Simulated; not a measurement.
The input, for the program:

```yaml
crystal:
  periodic: [false, false, false]
  atoms:
    - {symbol: Si, position_ang: [0.000000, 0.083955, -0.069321]}
    - {symbol: H, position_ang: [0.000000, -1.712437, -1.103876]}
    - {symbol: H, position_ang: [0.439321, -0.313457, 1.517733]}
    - {symbol: H, position_ang: [-0.439321, -0.313457, 1.517733]}
basis:
  gaussian: {orbitals: "6-31G*"}
total_charge: 1
magnetization: {spin_polarized: false, initial_magnetization: 2}
correlation: {method: ccsdt_q_b, electrons: outside_noble_gas}
scf: {lower_state_search: light}
```

```sh
$ dft run in.yaml --threads 1 --pin off --events-out ev --progress --plain --max-ram 2393MiB
```

Output:

```
449 factors; integrals over basis functions are off by at most 8.2e-8 eV
mean field evaluation 1: about -7895.0108 eV, gradient 6.9e0 eV
mean field evaluation 2: about -7895.0138 eV, gradient 6.9e0 eV
mean field evaluation 4: about -7895.4503 eV, gradient 7.1e-1 eV
mean field evaluation 8: about -7895.4627 eV, gradient 2.6e-1 eV
mean field evaluation 16: about -7895.5099 eV, gradient 1.2e-4 eV
mean field evaluation 32: about -7895.4271 eV, gradient 4.0e-1 eV
mean field evaluation 64: about -7895.5098 eV, gradient 2.5e-2 eV
mean field evaluation 96: about -7893.1002 eV, gradient 2.5e-1 eV
mean field -7895.50987315 eV, -290.1546360695 hartree, gradient 1.6e-6 eV, S^2 2.000000; 2 other end points of the search recorded, 0 dependent functions left out
determinant -7895.50987315 eV, -290.1546360695 hartree, with singles and doubles -7898.29151009 eV, -290.2568593416 hartree
determinant -7893.10158997 eV, -290.0661332949 hartree, with singles and doubles -7895.61646295 eV, -290.1585531725 hartree
5 core orbitals not correlated: weight in the atoms' cores, before any rotation towards them, 1.000 or more for the frozen orbitals, at most 0.000 for the correlated occupied ones
reference -7895.50987315 eV, -290.1546360695 hartree; 4, 2 occupied and 16, 18 virtual orbitals, 449 factors
second order -1.82404831 eV of doubles, -0.12548249 eV of singles
cycle   1  -2.43645003 eV  change   -4.8e-1 eV  update   7.5e-2
cycle   2  -2.76153719 eV  change   -3.3e-1 eV  update   4.2e-2
cycle   3  -2.81150973 eV  change   -5.0e-2 eV  update   2.3e-2
cycle   4  -2.85814710 eV  change   -4.7e-2 eV  update   1.4e-2
cycle   5  -2.86130745 eV  change   -3.2e-3 eV  update   6.4e-3
cycle   6  -2.86499405 eV  change   -3.7e-3 eV  update   1.8e-3
cycle   7  -2.86589660 eV  change   -9.0e-4 eV  update   6.0e-4
cycle   8  -2.86552273 eV  change    3.7e-4 eV  update   2.8e-4
cycle   9  -2.86553433 eV  change   -1.2e-5 eV  update   1.3e-4
cycle  10  -2.86558706 eV  change   -5.3e-5 eV  update   5.7e-5
cycle  11  -2.86560445 eV  change   -1.7e-5 eV  update   2.6e-5
cycle  12  -2.86560978 eV  change   -5.3e-6 eV  update   1.2e-5
cycle  13  -2.86561032 eV  change   -5.5e-7 eV  update   4.6e-6
cycle  14  -2.86561099 eV  change   -6.7e-7 eV  update   2.0e-6
cycle  15  -2.86561045 eV  change    5.4e-7 eV  update   8.7e-7
cycle  16  -2.86560988 eV  change    5.8e-7 eV  update   3.3e-7
perturbative correction -0.00164510 eV, -0.0000604562 hartree
Total energy: -7898.37712813 eV, -290.2600057463 hartree
```

Ran on 1 thread of AMD EPYC 7R43, shared host: 2.1 s wall, 0.14 GiB peak host memory.
